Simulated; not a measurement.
# Nudged elastic band run: C2H3OS, charge +1

Input:

```yaml
crystal:
  periodic: [false, false, false]
  atoms:
    - { symbol: C, position_ang: [-0.885378, 0.459193, 0.159816] }
    - { symbol: C, position_ang: [0.368481, -0.208856, -0.068389] }
    - { symbol: O, position_ang: [1.591211, 0.097205, -0.189081] }
    - { symbol: S, position_ang: [-0.734939, -1.435834, -0.060632] }
    - { symbol: H, position_ang: [-1.371705, 0.980564, -0.673865] }
    - { symbol: H, position_ang: [-1.140493, 0.784299, 1.176068] }
    - { symbol: H, position_ang: [2.172813, -0.676573, -0.343917] }
total_charge: 1
basis:
  gaussian: { orbitals: cc-pVDZ }
hamiltonian:
  xc: pbe0
  dispersion: d4
neb:
  order_check: false
  images: 9
  f_tol: 0.05
  max_iterations: 16
  final_atoms:
    - { symbol: C, position_ang: [-0.8853357, 0.45931555, 0.1597053] }
    - { symbol: C, position_ang: [0.36832503, -0.20918306, -0.06834094] }
    - { symbol: O, position_ang: [1.59103978, 0.09690163, -0.18783335] }
    - { symbol: S, position_ang: [-0.73571105, -1.435668, -0.06214928] }
    - { symbol: H, position_ang: [-1.14096544, 0.7823917, 1.17631882] }
    - { symbol: H, position_ang: [-1.3708065, 0.98228769, -0.67332344] }
    - { symbol: H, position_ang: [2.17344389, -0.6760475, -0.3443771] }
  initial_path:
    images:
      - { positions_ang: [[-0.885378, 0.459193, 0.159816], [0.368481, -0.208856, -0.068389], [1.591211, 0.097205, -0.189081], [-0.734939, -1.435834, -0.060632], [-1.371705, 0.980564, -0.673865], [-1.140493, 0.784299, 1.176068], [2.172813, -0.676573, -0.343917]] }
      - { positions_ang: [[-0.87173848, 0.50231616, 0.16345783], [0.32505467, -0.22577474, -0.06406082], [1.55214088, 0.09009468, -0.18461714], [-0.66299522, -1.53386934, -0.07913462], [-1.31691211, 0.97911296, -0.30384152], [-1.17432303, 0.8571226, 0.80814737], [2.14876329, -0.66900432, -0.3399511]] }
      - { positions_ang: [[-0.85809896, 0.54543932, 0.16709966], [0.28162834, -0.24269348, -0.05973264], [1.51307077, 0.08298435, -0.18015327], [-0.59105144, -1.63190467, -0.09763725], [-1.26211923, 0.97766192, 0.06618196], [-1.20815306, 0.9299462, 0.44022675], [2.12471357, -0.66143565, -0.33598521]] }
      - { positions_ang: [[-0.84445944, 0.58856248, 0.17074149], [0.23820201, -0.25961221, -0.05540446], [1.47400065, 0.07587403, -0.17568941], [-0.51910766, -1.72994001, -0.11613987], [-1.20732634, 0.97621088, 0.43620544], [-1.24198309, 1.0027698, 0.07230612], [2.10066386, -0.65386697, -0.33201931]] }
      - { positions_ang: [[-0.83081992, 0.63168564, 0.17438332], [0.19477569, -0.27653095, -0.05107628], [1.43493054, 0.06876371, -0.17122554], [-0.44716388, -1.82797535, -0.13464249], [-1.15253345, 0.97475985, 0.80622891], [-1.27581312, 1.0755934, -0.29561451], [2.07661415, -0.64629829, -0.32805342]] }
      - { positions_ang: [[-0.8171804, 0.6748088, 0.17802516], [0.15134936, -0.29344969, -0.0467481], [1.39586042, 0.06165338, -0.16676168], [-0.3752201, -1.92601069, -0.15314511], [-1.09774057, 0.97330881, 1.17625239], [-1.30964315, 1.148417, -0.66353514], [2.05256444, -0.63872962, -0.32408752]] }
      - { positions_ang: [[-0.83081146, 0.63171015, 0.17436118], [0.19474449, -0.27659636, -0.05106667], [1.43489629, 0.06870303, -0.17097601], [-0.44731829, -1.82794215, -0.13494595], [-1.10638554, 0.93512539, 1.17626568], [-1.32187582, 1.11519114, -0.6654928], [2.07674033, -0.64619319, -0.32814544]] }
      - { positions_ang: [[-0.84444252, 0.5886115, 0.17069721], [0.23813963, -0.25974304, -0.05538524], [1.47393216, 0.07575268, -0.17519035], [-0.51941648, -1.72987361, -0.11674678], [-1.11503052, 0.89694196, 1.17627896], [-1.33410849, 1.08196528, -0.66745046], [2.10091622, -0.65365677, -0.33220335]] }
      - { positions_ang: [[-0.85807358, 0.54551285, 0.16703324], [0.28153476, -0.24288971, -0.05970381], [1.51296803, 0.08280233, -0.17940468], [-0.59151467, -1.63180508, -0.09854762], [-1.12367549, 0.85875854, 1.17629225], [-1.34634116, 1.04873941, -0.66940812], [2.12509211, -0.66112035, -0.33626127]] }
      - { positions_ang: [[-0.87170464, 0.5024142, 0.16336927], [0.32492989, -0.22603639, -0.06402237], [1.55200391, 0.08985198, -0.18361901], [-0.66361286, -1.53373654, -0.08034845], [-1.13232047, 0.82057512, 1.17630553], [-1.35857383, 1.01551355, -0.67136578], [2.149268, -0.66858392, -0.34031919]] }
      - { positions_ang: [[-0.8853357, 0.45931555, 0.1597053], [0.36832503, -0.20918306, -0.06834094], [1.59103978, 0.09690163, -0.18783335], [-0.73571105, -1.435668, -0.06214928], [-1.14096544, 0.7823917, 1.17631882], [-1.3708065, 0.98228769, -0.67332344], [2.17344389, -0.6760475, -0.3443771]] }
```

Launched with:

```bash
$ dft run input.yaml --threads 1 --pin off --max-ram 2048MiB --backend cpu --events-out ev --progress --plain --runs-dir out
```

Output, in part (warnings, iteration lines):

```
NEB end point (image 0): max|allowed force component| = 7.840e-3 eV/Å (the criterion of neb.relax_end_points is 1.000e-2)
NEB end point (image 10): max|allowed force component| = 1.003e-2 eV/Å (the criterion of neb.relax_end_points is 1.000e-2)
NEB iter   1: max|band force component| = 1.403e2 eV/Å  barrier→ = 43.3582 eV  barrier← = 43.3582 eV  Δτ_max = 0.2000 Å  (303 SCF iters)
NEB iter   2: max|band force component| = 7.632e1 eV/Å  barrier→ = 27.2059 eV  barrier← = 27.2059 eV  Δτ_max = 0.2000 Å  (300 SCF iters)
NEB iter   3: max|band force component| = 6.486e1 eV/Å  barrier→ = 25.8168 eV  barrier← = 25.8167 eV  Δτ_max = 0.1973 Å  (320 SCF iters)
NEB iter   4: max|band force component| = 2.632e1 eV/Å  barrier→ = 11.7177 eV  barrier← = 11.7177 eV  Δτ_max = 0.2000 Å  (311 SCF iters)
NEB iter   5: max|band force component| = 1.831e1 eV/Å  barrier→ = 9.5624 eV  barrier← = 9.5624 eV  Δτ_max = 0.2000 Å  (311 SCF iters)
NEB iter   6: max|band force component| = 1.485e1 eV/Å  barrier→ = 8.7040 eV  barrier← = 8.7040 eV  Δτ_max = 0.1667 Å  (306 SCF iters)
NEB iter   7: max|band force component| = 4.478e0 eV/Å  barrier→ = 6.2092 eV  barrier← = 6.2092 eV  Δτ_max = 0.0915 Å  (296 SCF iters)
NEB iter   8: max|band force component| = 3.797e0 eV/Å  barrier→ = 5.9302 eV  barrier← = 5.9302 eV  Δτ_max = 0.0451 Å  (289 SCF iters)
NEB iter   9: max|band force component| = 3.321e0 eV/Å  barrier→ = 5.6148 eV  barrier← = 5.6148 eV  Δτ_max = 0.0918 Å  (297 SCF iters)
NEB iter  10: max|band force component| = 3.290e0 eV/Å  barrier→ = 5.2685 eV  barrier← = 5.2685 eV  Δτ_max = 0.1752 Å  (302 SCF iters)
NEB iter  11: max|band force component| = 3.441e0 eV/Å  barrier→ = 4.3008 eV  barrier← = 4.3007 eV  Δτ_max = 0.1473 Å  (323 SCF iters)
NEB iter  12: max|band force component| = 3.794e0 eV/Å  barrier→ = 3.7529 eV  barrier← = 3.7529 eV  Δτ_max = 0.0757 Å  (314 SCF iters)
NEB iter  13: max|band force component| = 3.958e0 eV/Å  barrier→ = 3.0741 eV  barrier← = 3.0741 eV  Δτ_max = 0.1508 Å  (309 SCF iters)
NEB iter  14: max|band force component| = 3.896e0 eV/Å  barrier→ = 1.8664 eV  barrier← = 1.8664 eV  Δτ_max = 0.1486 Å  (307 SCF iters)
NEB iter  15: max|band force component| = 4.154e0 eV/Å  barrier→ = 2.5047 eV  barrier← = 2.5047 eV  Δτ_max = 0.0753 Å  (303 SCF iters)
NEB iter  16: max|band force component| = 2.130e0 eV/Å  barrier→ = 1.9899 eV  barrier← = 1.9899 eV  Δτ_max = 0.1476 Å  (304 SCF iters)
Error: NEB band did not converge after 16 iterations: max|band force component| = 2.13e0 eV/Å (threshold 5.0e-2); raise `neb.max_iterations` in a new run, which can start from the last band evaluated (`neb.initial_path`, with `crystal.atoms` and `neb.final_atoms` set to its first and last images), …
```

The run ended unconverged. The band didn't meet its force threshold, so its energies are provisional: the largest band force was still 2.13 eV/Å, and over the last iterations the top moved between 1.87 and 2.50 eV. Limits of this set-up: the dipole of an ion depends on the origin.

Final band (atoms are numbered from 1 in the order of the input):

```csv
image,path coordinate (Å),energy (eV),dihedral H5–C1–C2–S4 (°)
0,0.00,0.00,-102
1,0.31,0.07,-108
2,0.62,0.32,-115
3,0.93,0.82,-125
4,1.39,1.19,-137
5,1.87,1.99,-163
6,2.34,1.59,173
7,2.82,1.29,144
8,3.29,0.77,126
9,3.76,0.20,113
10,4.24,0.00,102
```

The run took 13 min on 1 thread of Intel(R) Xeon(R) Platinum 8488C (Sapphire Rapids), on a shared host, peak memory 0.18 GiB.
